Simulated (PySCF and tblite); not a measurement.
Values are calculated unless marked as measured or tabulated.
System: 3-chloropropanoic acid, C₃H₅ClO₂, numbered as in [O:1]=[C:2]([OH:3])[CH2:4][CH2:5][Cl:6].

For the rotation about the C2–O3 bond (torsion O1–C2–O3–H from 0° to 180°, rising): electronic barrier 13.54 kcal/mol, zero-point change -1.12 kcal/mol, thermal and entropy terms at 250 K a further 0.06 kcal/mol (symmetry numbers apart). The minimum is Cs, the saddle C1. Level: PBE0/pcSseg-1 + D3(BJ) on B3LYP-D3(BJ)/def2-SVP stationary points, with GFN2-xTB thermal terms. Rates follow Eyring's equation with the number of equivalent paths and no tunnelling. Run with tblite and PySCF.

(1) How many equivalent paths lead out of the minimum?

(2) Work out the rate at 250 K.

## Answers

(1) 2: the symmetry number of the minimum is 1, that of the saddle displaced along its mode 1, and the displaced saddle is chiral while the minimum is not, which doubles the count.

(2) ΔG‡ = 12.48 kcal/mol; k_B T/h = 5.2×10¹² s⁻¹; exp(−ΔG‡/RT) = 1.2×10⁻¹¹; times 2 gives k = 129 s⁻¹.

Run time: the calculation behind this (11 atoms in its input) took 2 min of wall time on one thread of Arm Neoverse V1, with a peak memory of 0.68 GiB. The host was shared with other jobs, which can slow a run.
